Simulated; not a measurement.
# CHBO: an energy map over bond length B1–C2 and angle O3–C2–B1, part 2 of 2

Aim: map the energy of CHBO, SMILES B#CO over two coordinates, and find its wells, ridges and stiffness.

RHF/def2-TZVP. The steps go on from the part before.

**7. Energy over the grid**

225 points were computed. Energies in kcal/mol, from the relaxed molecule at the same level:

```tsv
angle O3–C2–B1 (°) ↓, bond length B1–C2 (Å) →	1.361	1.422	1.483	1.544	1.605	1.666	1.727	1.788	1.849	1.910	1.971	2.032	2.093	2.154	2.215
166.9	12.1	6.4	4.5	5.3	8.0	12.1	17.0	22.5	28.3	34.2	40.1	45.8	51.3	56.6	61.6
160.5	12.2	6.2	3.9	4.4	6.9	10.8	15.5	20.8	26.4	32.2	37.9	43.5	48.9	54.1	59.0
154.1	12.4	5.9	3.3	3.4	5.6	9.1	13.6	18.6	24.0	29.6	35.1	40.6	45.8	50.9	55.7
147.6	12.9	5.8	2.7	2.4	4.1	7.3	11.4	16.2	21.3	26.6	31.9	37.2	42.3	47.3	52.0
141.2	13.6	6.0	2.3	1.4	2.7	5.5	9.2	13.7	18.5	23.6	28.7	33.8	38.7	43.5	48.2
134.8	14.7	6.4	2.1	0.7	1.5	3.8	7.2	11.3	15.8	20.6	25.5	30.4	35.2	39.9	44.5
128.3	16.3	7.3	2.3	0.3	0.6	2.4	5.4	9.1	13.4	17.9	22.6	27.3	32.0	36.6	41.1
121.9	18.4	8.6	2.9	0.4	0.1	1.5	4.1	7.5	11.4	15.7	20.2	24.8	29.3	33.8	38.3
115.5	21.0	10.4	4.1	1.0	0.2	1.2	3.4	6.4	10.1	14.1	18.4	22.8	27.3	31.7	36.1
109.1	24.1	12.8	5.9	2.2	1.0	1.5	3.3	6.1	9.5	13.3	17.4	21.7	26.0	30.3	34.6
102.6	27.7	15.8	8.3	4.2	2.5	2.6	4.1	6.5	9.7	13.3	17.2	21.3	25.6	29.8	34.1
96.2	31.6	19.2	11.3	6.8	4.7	4.5	5.7	7.9	10.8	14.2	18.0	22.0	26.1	30.2	34.4
89.8	35.8	23.2	14.9	10.1	7.7	7.3	8.2	10.2	12.9	16.2	19.8	23.6	27.6	31.7	35.7
83.3	40.4	27.6	19.2	14.2	11.7	11.0	11.8	13.6	16.1	19.2	22.6	26.3	30.2	34.1	38.1
76.9	45.2	32.4	24.0	18.9	16.3	15.6	16.2	17.9	20.3	23.2	26.5	30.1	33.8	37.6	41.4
```

On the same grid, dipole moment (D):

```csv
"angle O3–C2–B1 (°) ↓, bond length B1–C2 (Å) →",1.361,1.422,1.483,1.544,1.605,1.666,1.727,1.788,1.849,1.910,1.971,2.032,2.093,2.154,2.215
166.9,5.78,5.48,5.17,4.83,4.48,4.11,3.74,3.37,3.00,2.65,2.33,2.03,1.77,1.56,1.39
160.5,5.74,5.45,5.13,4.79,4.44,4.08,3.71,3.35,2.99,2.65,2.33,2.03,1.77,1.54,1.36
154.1,5.67,5.37,5.06,4.73,4.39,4.04,3.69,3.35,3.01,2.69,2.39,2.11,1.86,1.65,1.47
147.6,5.56,5.26,4.96,4.65,4.32,4.00,3.67,3.36,3.05,2.76,2.48,2.23,2.01,1.81,1.65
141.2,5.41,5.13,4.84,4.54,4.24,3.94,3.65,3.36,3.09,2.83,2.58,2.37,2.17,2.00,1.85
134.8,5.23,4.96,4.69,4.41,4.14,3.87,3.60,3.35,3.11,2.88,2.67,2.49,2.32,2.17,2.04
128.3,5.01,4.76,4.50,4.25,4.01,3.77,3.54,3.31,3.11,2.91,2.74,2.57,2.43,2.30,2.19
121.9,4.77,4.53,4.30,4.07,3.85,3.64,3.43,3.25,3.07,2.90,2.75,2.62,2.50,2.39,2.30
115.5,4.50,4.28,4.06,3.86,3.66,3.48,3.30,3.14,2.99,2.85,2.73,2.62,2.52,2.43,2.36
109.1,4.23,4.02,3.82,3.63,3.46,3.29,3.14,3.00,2.87,2.75,2.65,2.56,2.48,2.42,2.36
102.6,3.98,3.78,3.59,3.41,3.25,3.10,2.96,2.83,2.72,2.62,2.54,2.46,2.40,2.35,2.31
96.2,3.81,3.61,3.42,3.25,3.09,2.94,2.80,2.68,2.57,2.48,2.40,2.34,2.29,2.25,2.22
89.8,3.77,3.56,3.36,3.18,3.00,2.85,2.70,2.57,2.46,2.36,2.28,2.22,2.17,2.13,2.11
83.3,3.91,3.68,3.46,3.26,3.06,2.88,2.71,2.56,2.43,2.31,2.22,2.14,2.08,2.04,2.02
76.9,4.24,3.99,3.75,3.52,3.30,3.08,2.88,2.70,2.53,2.39,2.27,2.17,2.09,2.04,2.01
```

On the same grid, largest force on an atom (eV/Å):

```csv
"angle O3–C2–B1 (°) ↓, bond length B1–C2 (Å) →",1.361,1.422,1.483,1.544,1.605,1.666,1.727,1.788,1.849,1.910,1.971,2.032,2.093,2.154,2.215
166.9,7.6,4.4,1.9,1.6,2.5,3.3,3.8,4.0,4.2,4.2,4.1,4.0,3.9,3.7,3.5
160.5,7.7,4.4,2.0,1.6,2.3,3.1,3.6,3.9,4.1,4.1,4.1,4.0,3.8,3.6,3.4
154.1,7.8,4.5,2.2,1.4,2.1,2.9,3.5,3.8,3.9,4.0,4.0,3.9,3.7,3.6,3.4
147.6,7.9,4.7,2.3,1.2,1.8,2.7,3.2,3.6,3.8,3.8,3.8,3.8,3.6,3.5,3.3
141.2,8.0,4.8,2.4,1.0,1.5,2.4,3.0,3.4,3.6,3.7,3.7,3.6,3.6,3.4,3.3
134.8,8.1,4.9,2.5,0.7,1.2,2.1,2.7,3.1,3.4,3.5,3.5,3.5,3.5,3.4,3.2
128.3,8.2,4.9,2.5,0.8,0.8,1.8,2.4,2.9,3.2,3.3,3.4,3.4,3.4,3.3,3.2
121.9,8.8,5.4,2.8,0.9,0.5,1.5,2.2,2.7,3.0,3.2,3.3,3.3,3.3,3.2,3.1
115.5,9.3,5.9,3.3,1.3,0.4,1.3,2.0,2.4,2.8,3.0,3.1,3.2,3.2,3.1,3.1
109.1,9.9,6.3,3.7,1.7,0.8,1.4,2.0,2.5,2.7,2.9,3.0,3.1,3.1,3.1,3.0
102.6,10.4,6.8,4.1,2.1,1.3,1.5,2.2,2.6,2.9,3.1,3.2,3.2,3.2,3.1,3.0
96.2,10.7,7.1,4.4,2.4,1.7,1.6,2.3,2.7,3.1,3.3,3.4,3.4,3.4,3.3,3.3
89.8,11.0,7.4,4.7,2.6,2.2,2.0,2.4,2.9,3.2,3.4,3.6,3.6,3.6,3.6,3.5
83.3,11.1,7.5,4.8,2.8,2.6,2.5,2.6,3.1,3.4,3.6,3.7,3.8,3.8,3.8,3.7
76.9,11.1,7.5,4.9,3.1,3.0,2.9,2.8,3.2,3.5,3.7,3.8,3.9,3.9,3.9,3.9
```

**8. Outcome**

This closing draws on all 2 parts.

```
                       quantity                                                                                                                                                   value
                   lowest point                                                                                     bond length B1–C2 = 1.605 Å, angle O3–C2–B1 = 121.9°, 0.12 kcal/mol
         highest computed point                                                                    bond length B1–C2 = 2.215 Å, angle O3–C2–B1 = 166.9°, 61.4 kcal/mol above the lowest
              dipole moment (D)  1.36 at bond length B1–C2 = 2.215 Å, angle O3–C2–B1 = 160.5° to 5.78 at bond length B1–C2 = 1.361 Å, angle O3–C2–B1 = 166.9°; 3.85 at the lowest point
largest force on an atom (eV/Å)     0.4 at bond length B1–C2 = 1.605 Å, angle O3–C2–B1 = 115.5° to 11.1 at bond length B1–C2 = 1.361 Å, angle O3–C2–B1 = 76.9°; 0.5 at the lowest point
        time for the whole task                                                                                                                        4.1 min on 1 thread, shared host
```

**Reading.** The lowest computed point is at bond length B1–C2 = 1.605 Å, angle O3–C2–B1 = 121.9°, 0.12 kcal/mol from the relaxed molecule at the same level. The grid is coarse, so the lowest point of the scanned range may lie between grid points; coordinates that were held can hide deeper minima. The grid shows no well of another kind. The highest computed point, bond length B1–C2 = 2.215 Å, angle O3–C2–B1 = 166.9°, lies 61.4 kcal/mol above the lowest. Round the minimum the valley is somewhat tilted: raising bond length B1–C2 shifts the best value of angle O3–C2–B1 downwards (coupling k₁₂/√(k₁₁k₂₂) about 0.5).

Hardware used for the timed run behind this: one thread of Arm Neoverse V2. The machine was shared, and the program was a development build.
